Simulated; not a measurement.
Born–Oppenheimer molecular dynamics of CH9NSi (12 atoms, charge 0, multiplicity 1). It starts from a rough guess of a transition structure, not a stationary point.

These are results of UKS BHLYP/6-31G, not measurements.

```
ensemble                      : NVE (velocity Verlet)
time step                     : 0.5 fs
steps asked                   : 150
starting velocities drawn for : 100 K
seed                          : 271694
```

Frames 0.5 fs apart, positions in Å, forces in eV/Å.

Velocities at 20.0 fs (Å/ps):

```
Si 3.22 5.47 -4.75
H 45.86 -19.94 -49.78
H 7.43 -18.93 -30.65
H -21.76 5.68 5.37
C 2.60 1.89 -2.38
H -1.63 -98.51 18.27
N -9.06 -1.36 12.99
H -2.00 -18.02 -1.26
H -16.12 -12.48 -1.53
H 11.87 1.24 4.06
H -8.34 -0.51 22.42
H -10.01 5.42 13.25
```

```xyz
12
Properties=species:S:1:pos:R:3:forces:R:3 time_fs=20.0 energy_less_start_eV=-1.138 T=976
Si -0.731 0.125 0.040 -0.29 2.01 -1.13
H 0.170 -1.897 -0.813 0.01 -2.15 0.58
H -1.996 -0.706 -0.042 0.79 -0.10 -0.04
H -1.264 1.546 0.021 -0.12 -0.23 0.24
C 0.378 0.058 1.578 0.05 -0.34 0.34
H 0.389 -1.336 -1.271 0.22 -0.74 -0.04
N 0.298 0.178 -1.529 -0.02 1.58 0.66
H 0.068 0.795 2.315 -0.28 -0.04 -0.14
H 0.434 -0.900 2.072 -0.25 -0.29 -0.01
H 1.397 0.302 1.342 0.46 0.20 -0.44
H 1.199 0.629 -1.426 -0.25 -0.06 -0.04
H -0.106 0.383 -2.423 -0.31 0.16 0.00
12
Properties=species:S:1:pos:R:3:forces:R:3 time_fs=20.5 energy_less_start_eV=-1.168 T=998
Si -0.729 0.128 0.038 -0.38 2.06 -1.18
H 0.193 -1.909 -0.838 -0.51 -3.51 1.68
H -1.992 -0.716 -0.057 0.85 -0.07 0.01
H -1.275 1.549 0.024 -0.11 -0.30 0.27
C 0.380 0.059 1.577 0.18 -0.66 0.29
H 0.389 -1.386 -1.262 0.75 0.60 -1.16
N 0.293 0.177 -1.522 -0.02 1.72 0.66
H 0.067 0.786 2.315 -0.33 0.12 -0.02
H 0.426 -0.906 2.071 -0.20 -0.10 -0.12
H 1.403 0.303 1.344 0.30 0.14 -0.38
H 1.195 0.629 -1.415 -0.27 -0.11 -0.08
H -0.111 0.385 -2.417 -0.26 0.12 0.05
12
Properties=species:S:1:pos:R:3:forces:R:3 time_fs=21.0 energy_less_start_eV=-1.142 T=983
Si -0.727 0.131 0.035 -0.46 2.05 -1.20
H 0.215 -1.930 -0.858 -1.03 -5.00 2.89
H -1.985 -0.725 -0.072 0.88 -0.05 0.06
H -1.286 1.551 0.028 -0.10 -0.35 0.28
C 0.381 0.060 1.576 0.33 -0.95 0.22
H 0.390 -1.435 -1.256 1.28 2.20 -2.43
N 0.289 0.177 -1.516 -0.03 1.73 0.63
H 0.065 0.777 2.314 -0.36 0.27 0.10
H 0.417 -0.913 2.070 -0.15 0.09 -0.22
H 1.411 0.304 1.344 0.11 0.08 -0.32
H 1.190 0.628 -1.404 -0.26 -0.15 -0.13
H -0.117 0.389 -2.410 -0.21 0.07 0.11
12
Properties=species:S:1:pos:R:3:forces:R:3 time_fs=21.5 energy_less_start_eV=-1.165 T=1006
Si -0.726 0.134 0.033 -0.55 1.99 -1.15
H 0.234 -1.963 -0.871 -1.27 -5.82 3.57
H -1.976 -0.735 -0.088 0.89 -0.02 0.10
H -1.298 1.552 0.032 -0.09 -0.39 0.29
C 0.383 0.061 1.575 0.47 -1.19 0.15
H 0.394 -1.478 -1.255 1.52 3.24 -3.16
N 0.284 0.177 -1.509 -0.06 1.65 0.58
H 0.062 0.769 2.313 -0.38 0.40 0.20
H 0.408 -0.920 2.068 -0.09 0.26 -0.32
H 1.418 0.305 1.344 -0.09 0.01 -0.25
H 1.184 0.627 -1.393 -0.21 -0.16 -0.17
H -0.123 0.392 -2.403 -0.15 0.03 0.17
12
Properties=species:S:1:pos:R:3:forces:R:3 time_fs=22.0 energy_less_start_eV=-1.333 T=1133
Si -0.724 0.137 0.030 -0.64 1.90 -1.04
H 0.251 -2.010 -0.876 -1.04 -5.25 3.15
H -1.965 -0.745 -0.103 0.88 0.01 0.14
H -1.310 1.552 0.037 -0.07 -0.42 0.29
C 0.384 0.061 1.574 0.58 -1.35 0.08
H 0.402 -1.514 -1.262 1.29 2.95 -2.80
N 0.280 0.178 -1.502 -0.09 1.49 0.50
H 0.058 0.761 2.313 -0.37 0.49 0.26
H 0.399 -0.926 2.066 -0.03 0.40 -0.40
H 1.425 0.307 1.343 -0.28 -0.05 -0.17
H 1.178 0.626 -1.383 -0.12 -0.15 -0.20
H -0.130 0.395 -2.395 -0.09 -0.01 0.21
12
Properties=species:S:1:pos:R:3:forces:R:3 time_fs=22.5 energy_less_start_eV=-1.588 T=1324
Si -0.723 0.141 0.027 -0.73 1.78 -0.89
H 0.264 -2.069 -0.873 -0.53 -3.58 1.89
H -1.952 -0.755 -0.117 0.85 0.03 0.17
H -1.322 1.551 0.043 -0.06 -0.43 0.27
C 0.386 0.061 1.573 0.63 -1.42 0.04
H 0.413 -1.543 -1.276 0.76 1.59 -1.61
N 0.275 0.178 -1.495 -0.11 1.28 0.39
H 0.053 0.756 2.313 -0.35 0.53 0.28
H 0.389 -0.931 2.063 0.03 0.50 -0.45
H 1.432 0.308 1.342 -0.45 -0.11 -0.10
H 1.171 0.625 -1.373 -0.01 -0.12 -0.24
H -0.137 0.399 -2.388 -0.04 -0.04 0.23
12
Properties=species:S:1:pos:R:3:forces:R:3 time_fs=23.0 energy_less_start_eV=-1.793 T=1480
Si -0.722 0.144 0.024 -0.82 1.66 -0.69
H 0.277 -2.137 -0.866 -0.03 -1.68 0.51
H -1.937 -0.765 -0.132 0.80 0.04 0.20
H -1.334 1.549 0.049 -0.04 -0.43 0.25
C 0.387 0.061 1.572 0.63 -1.41 0.02
H 0.426 -1.567 -1.294 0.24 0.02 -0.28
N 0.271 0.179 -1.488 -0.12 1.05 0.28
H 0.047 0.751 2.315 -0.30 0.53 0.26
H 0.380 -0.935 2.058 0.10 0.55 -0.48
H 1.438 0.309 1.341 -0.58 -0.15 -0.03
H 1.165 0.623 -1.364 0.11 -0.09 -0.27
H -0.144 0.402 -2.379 0.01 -0.07 0.24
12
Properties=species:S:1:pos:R:3:forces:R:3 time_fs=23.5 energy_less_start_eV=-1.890 T=1556
Si -0.720 0.148 0.021 -0.89 1.53 -0.48
H 0.289 -2.209 -0.857 0.31 -0.14 -0.56
H -1.920 -0.774 -0.145 0.73 0.04 0.23
H -1.346 1.546 0.056 -0.03 -0.42 0.23
C 0.389 0.060 1.571 0.56 -1.32 0.02
H 0.439 -1.592 -1.312 -0.13 -1.22 0.75
N 0.266 0.180 -1.481 -0.10 0.83 0.16
H 0.041 0.747 2.317 -0.23 0.48 0.19
H 0.371 -0.937 2.053 0.15 0.55 -0.48
H 1.442 0.309 1.339 -0.66 -0.18 0.03
H 1.158 0.620 -1.356 0.24 -0.05 -0.30
H -0.152 0.405 -2.370 0.04 -0.09 0.21
12
Properties=species:S:1:pos:R:3:forces:R:3 time_fs=24.0 energy_less_start_eV=-1.901 T=1568
Si -0.719 0.152 0.018 -0.95 1.40 -0.24
H 0.302 -2.281 -0.850 0.51 0.95 -1.26
H -1.901 -0.784 -0.159 0.65 0.02 0.25
H -1.358 1.542 0.064 -0.02 -0.40 0.21
C 0.391 0.060 1.570 0.42 -1.15 0.04
H 0.453 -1.620 -1.329 -0.35 -2.03 1.42
N 0.261 0.181 -1.474 -0.06 0.64 0.04
H 0.034 0.745 2.319 -0.13 0.40 0.09
H 0.362 -0.939 2.046 0.21 0.50 -0.45
H 1.444 0.310 1.338 -0.69 -0.20 0.07
H 1.153 0.618 -1.348 0.35 -0.02 -0.32
H -0.159 0.408 -2.361 0.06 -0.10 0.16
12
Properties=species:S:1:pos:R:3:forces:R:3 time_fs=24.5 energy_less_start_eV=-1.876 T=1550
Si -0.718 0.156 0.015 -0.99 1.27 0.00
H 0.317 -2.352 -0.846 0.60 1.66 -1.68
H -1.881 -0.794 -0.171 0.55 0.00 0.27
H -1.371 1.537 0.072 -0.02 -0.37 0.19
C 0.393 0.059 1.569 0.23 -0.93 0.07
H 0.465 -1.653 -1.342 -0.47 -2.52 1.81
N 0.257 0.182 -1.467 0.03 0.51 -0.07
H 0.027 0.744 2.321 -0.03 0.29 -0.04
H 0.354 -0.939 2.038 0.25 0.40 -0.40
H 1.445 0.309 1.337 -0.67 -0.20 0.11
H 1.148 0.616 -1.341 0.44 0.00 -0.35
H -0.166 0.411 -2.350 0.08 -0.11 0.10
12
Properties=species:S:1:pos:R:3:forces:R:3 time_fs=25.0 energy_less_start_eV=-1.853 T=1534
Si -0.717 0.160 0.012 -1.02 1.16 0.25
H 0.332 -2.418 -0.845 0.63 2.12 -1.91
H -1.859 -0.803 -0.183 0.44 -0.04 0.29
H -1.383 1.531 0.080 -0.03 -0.33 0.17
C 0.395 0.058 1.568 -0.01 -0.67 0.09
H 0.476 -1.691 -1.350 -0.52 -2.80 2.01
N 0.252 0.184 -1.460 0.16 0.43 -0.18
H 0.020 0.743 2.324 0.08 0.16 -0.17
H 0.346 -0.938 2.030 0.29 0.27 -0.32
H 1.444 0.309 1.336 -0.59 -0.19 0.13
H 1.144 0.613 -1.335 0.49 0.00 -0.38
H -0.172 0.413 -2.340 0.08 -0.12 0.01
12
Properties=species:S:1:pos:R:3:forces:R:3 time_fs=25.5 energy_less_start_eV=-1.858 T=1538
Si -0.716 0.165 0.009 -1.03 1.04 0.50
H 0.350 -2.479 -0.850 0.62 2.39 -2.00
H -1.837 -0.813 -0.194 0.32 -0.08 0.31
H -1.395 1.525 0.089 -0.04 -0.28 0.16
C 0.398 0.056 1.567 -0.28 -0.39 0.11
H 0.486 -1.736 -1.354 -0.52 -2.94 2.08
N 0.247 0.185 -1.453 0.33 0.42 -0.28
H 0.013 0.743 2.325 0.19 0.04 -0.30
H 0.339 -0.936 2.020 0.32 0.10 -0.23
H 1.442 0.308 1.335 -0.47 -0.16 0.14
H 1.141 0.611 -1.329 0.49 -0.01 -0.41
H -0.179 0.415 -2.330 0.08 -0.13 -0.09
```

Of the whole run (75 fs, mean temperature of the second half 1652 K): The conserved energy stayed within 0.98 meV per atom of its start (net change 0.65 meV per atom), so the integration is sound. The system heated up, since it started high on the potential surface and ran downhill. A run of 0.075 ps of so small a system gives no equilibrium averages. The orbitals stay closed-shell, which can raise the energy where a bond breaks towards radicals; this wasn't checked here. Limits of this set-up: no polarisation functions.

The run took 4.2 min on 1 thread of Intel(R) Xeon(R) 6975P-C (Granite Rapids), with other jobs on the host, peak memory 0.15 GiB.
